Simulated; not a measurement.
in.yaml

```yaml
crystal:
  periodic: [false, false, false]
  atoms:
    - {symbol: Al, position_ang: [0.000000, -0.223190, 2.288777]}
    - {symbol: C, position_ang: [0.000000, 0.756460, 0.702219]}
    - {symbol: Ga, position_ang: [0.000000, -0.070755, -1.016840]}
    - {symbol: H, position_ang: [0.000000, 1.854907, 0.702710]}
basis:
  gaussian: {orbitals: cc-pVDZ}
total_charge: 1
magnetization: {spin_polarized: false, initial_magnetization: 2}
hamiltonian: {xc: hf}
scf: {lower_state_search: light}
output: {orbitals: {seedname: orbitals}}
```

```sh
$ dft run in.yaml --threads 1 --pin off --events-out ev --progress --plain --max-ram 2393MiB
```

Log:

```
683 factors; integrals over basis functions are off by at most 7.9e-4 eV
mean field evaluation 1: about -59943.0432 eV, gradient 5.3e1 eV
mean field evaluation 2: about -59943.0813 eV, gradient 5.3e1 eV
mean field evaluation 4: about -59952.5380 eV, gradient 1.2e1 eV
mean field evaluation 8: about -59953.3711 eV, gradient 7.3e-1 eV
mean field evaluation 16: about -59887.7490 eV, gradient 1.5e2 eV
mean field evaluation 32: about -59953.4119 eV, gradient 2.0e0 eV
mean field evaluation 64: about -59947.7662 eV, gradient 3.6e1 eV
mean field evaluation 96: about -59953.5345 eV, gradient 3.4e-1 eV
mean field evaluation 128: about -59949.0526 eV, gradient 2.4e0 eV
mean field evaluation 160: about -59947.2616 eV, gradient 8.1e0 eV
mean field evaluation 192: about -59949.0530 eV, gradient 1.7e0 eV
mean field evaluation 224: about -59953.4922 eV, gradient 2.1e0 eV
mean field evaluation 256: about -59951.7869 eV, gradient 9.4e0 eV
mean field evaluation 288: about -59940.4520 eV, gradient 2.2e1 eV
mean field -59953.58490584 eV, -2203.2536072901 hartree, gradient 1.1e-5 eV, S^2 2.000000; 2 other end points of the search recorded, 0 dependent functions left out
reference -59953.58490584 eV, -2203.2536072901 hartree; 26, 24 occupied and 38, 40 virtual orbitals, 683 factors
Total energy: -59953.58490584 eV, -2203.2536072901 hartree
```

Ran on 1 thread of AMD EPYC 7B13, shared host: 3.8 s wall, 0.27 GiB peak host memory.
